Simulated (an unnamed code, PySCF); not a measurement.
Complex: C2H4 (SMILES C=C) (first 6 atoms) with C2H2 (SMILES C#C); geometry from B3LYP-D3(BJ)/def2-TZVP.
(charge 0, multiplicity 1):
```xyz
10

C     -0.7172    -0.1881    -0.1177
C      0.6038    -0.0871    -0.1616
H     -1.3570     0.6850    -0.1639
H     -1.2126    -1.1480    -0.0357
H      1.2435    -0.9603    -0.1174
H      1.0992     0.8726    -0.2454
C      0.0642     0.1566     3.6156
C      0.1067     0.2554     4.8083
H      0.0266     0.0692     2.5545
H      0.1446     0.3427     5.8666
```

Basis-set superposition error: the interaction energy with monomers in their own basis, and in the dimer's basis (counterpoise).

Codes used: unnamed code (Gaussian orbitals); PySCF for 6-31G* rows. Values without a source in brackets are computed.

| level | uncorrected (meV) | counterpoise (meV) | difference |
|---|---|---|---|
| PBE/def2-TZVPPD | -52.1 | -48.0 | 4.1 |
| BLYP/def2-TZVPPD | -13.5 | -8.9 | 4.6 |
| revPBE/def2-TZVPPD | -18.0 | -12.9 | 5.1 |
| B97M-V/def2-TZVPPD | -68.3 | -63.9 | 4.4 |
| B3LYP/6-31G* | -69.0 | -40.2 | 28.9 |
| B3LYP/def2-TZVPPD | -28.1 | -24.5 | 3.6 |
| PBE0/def2-TZVPPD | -51.8 | -48.7 | 3.1 |
| MP2/6-31G* | -92.2 | -46.9 | 45.3 |
| CCSD/aug-cc-pVDZ | -91.7 | -42.7 | 49.0 |
| CCSD(T)/aug-cc-pVDZ | -104.5 | -50.4 | 54.1 |

The error is largest for CCSD(T)/aug-cc-pVDZ (54.1 meV) and smallest for PBE0/def2-TZVPPD (3.1 meV).

The unnamed code is a quantum-chemistry and plane-wave program.
